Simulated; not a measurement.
Born–Oppenheimer molecular dynamics of CH4S + H2 (8 atoms, charge 0, multiplicity 1). It starts from a relaxed structure.

Computed with RKS B3LYP/6-31G.

```yaml
ensemble: NVE (velocity Verlet)
time_step: 0.5 fs
steps_asked: 300
starting_velocities_drawn_for: 300 K
masses: H 2.014 u
seed: 675337
```

Frames 5 fs apart, positions in Å.

Velocities at 5.0 fs (Å/ps):

```
C 1.49 0.52 2.54
S -1.22 -0.30 -0.71
H 5.72 5.23 -6.11
H -7.11 3.46 16.45
H -0.17 -2.25 -9.16
H 1.99 -19.43 -4.67
H -2.29 9.81 -6.66
H 12.33 4.79 6.29
```

```xyz
8
Properties=species:S:1:pos:R:3 time_fs=5.0 energy_less_start_eV=0.090 T=184
C 0.113 0.300 -1.372
S 0.373 -1.157 -0.211
H -0.300 0.012 -2.332
H 1.131 0.787 -1.481
H -0.547 1.098 -0.944
H -0.887 -1.621 -0.122
H 0.156 0.216 2.888
H 0.086 0.464 3.587
8
Properties=species:S:1:pos:R:3 time_fs=10.0 energy_less_start_eV=0.095 T=179
C 0.120 0.314 -1.360
S 0.369 -1.158 -0.214
H -0.252 0.027 -2.360
H 1.070 0.774 -1.409
H -0.544 1.058 -0.978
H -0.910 -1.718 -0.152
H 0.144 0.272 2.877
H 0.148 0.481 3.596
8
Properties=species:S:1:pos:R:3 time_fs=15.0 energy_less_start_eV=0.053 T=232
C 0.111 0.323 -1.359
S 0.365 -1.162 -0.215
H -0.163 0.027 -2.358
H 1.111 0.777 -1.368
H -0.604 1.040 -0.950
H -0.913 -1.775 -0.204
H 0.132 0.330 2.878
H 0.211 0.495 3.593
8
Properties=species:S:1:pos:R:3 time_fs=20.0 energy_less_start_eV=0.091 T=183
C 0.105 0.335 -1.352
S 0.358 -1.169 -0.215
H -0.083 0.009 -2.381
H 1.138 0.786 -1.339
H -0.667 1.013 -0.917
H -0.861 -1.774 -0.279
H 0.122 0.384 2.871
H 0.272 0.513 3.599
8
Properties=species:S:1:pos:R:3 time_fs=25.0 energy_less_start_eV=0.092 T=182
C 0.112 0.350 -1.342
S 0.354 -1.176 -0.214
H -0.040 0.007 -2.382
H 1.063 0.799 -1.303
H -0.672 0.951 -0.941
H -0.854 -1.770 -0.375
H 0.117 0.440 2.886
H 0.328 0.529 3.583
8
Properties=species:S:1:pos:R:3 time_fs=30.0 energy_less_start_eV=0.042 T=247
C 0.117 0.337 -1.339
S 0.354 -1.182 -0.212
H -0.032 0.029 -2.347
H 1.066 0.899 -1.250
H -0.716 0.941 -0.971
H -0.898 -1.778 -0.485
H 0.111 0.490 2.883
H 0.387 0.550 3.586
8
Properties=species:S:1:pos:R:3 time_fs=35.0 energy_less_start_eV=0.079 T=199
C 0.130 0.329 -1.322
S 0.350 -1.190 -0.211
H -0.035 0.032 -2.378
H 1.033 0.985 -1.204
H -0.752 0.934 -1.008
H -0.884 -1.761 -0.580
H 0.116 0.539 2.907
H 0.434 0.572 3.563
8
Properties=species:S:1:pos:R:3 time_fs=40.0 energy_less_start_eV=0.114 T=155
C 0.138 0.339 -1.309
S 0.342 -1.198 -0.212
H 0.005 0.043 -2.365
H 0.947 0.999 -1.179
H -0.745 0.884 -1.041
H -0.818 -1.734 -0.649
H 0.113 0.585 2.907
H 0.490 0.597 3.565
8
Properties=species:S:1:pos:R:3 time_fs=45.0 energy_less_start_eV=0.074 T=205
C 0.130 0.341 -1.307
S 0.336 -1.203 -0.213
H 0.094 0.053 -2.326
H 0.974 1.041 -1.146
H -0.797 0.849 -1.029
H -0.804 -1.758 -0.722
H 0.127 0.627 2.934
H 0.530 0.624 3.540
8
Properties=species:S:1:pos:R:3 time_fs=50.0 energy_less_start_eV=0.106 T=164
C 0.124 0.356 -1.293
S 0.332 -1.205 -0.215
H 0.189 0.039 -2.370
H 0.982 1.034 -1.103
H -0.846 0.818 -1.016
H -0.814 -1.821 -0.786
H 0.127 0.668 2.937
H 0.584 0.654 3.542
8
Properties=species:S:1:pos:R:3 time_fs=55.0 energy_less_start_eV=0.077 T=202
C 0.122 0.370 -1.289
S 0.324 -1.209 -0.220
H 0.246 0.066 -2.335
H 0.940 0.996 -1.040
H -0.835 0.787 -1.048
H -0.756 -1.871 -0.802
H 0.147 0.705 2.964
H 0.618 0.686 3.519
8
Properties=species:S:1:pos:R:3 time_fs=60.0 energy_less_start_eV=0.069 T=212
C 0.124 0.361 -1.288
S 0.315 -1.213 -0.227
H 0.268 0.115 -2.303
H 0.942 1.025 -0.934
H -0.854 0.805 -1.100
H -0.675 -1.921 -0.799
H 0.150 0.741 2.969
H 0.671 0.721 3.519
```

Of the whole run (150 fs, mean temperature of the second half 196 K): The conserved energy stayed within 0.11 meV per atom of its start (net change 0.051 meV per atom), so the integration is sound. A run of 0.15 ps of so small a system gives no equilibrium averages. Limits of this set-up: no polarisation functions.

Run time: 6.2 min on 1 CPU thread of a shared host.
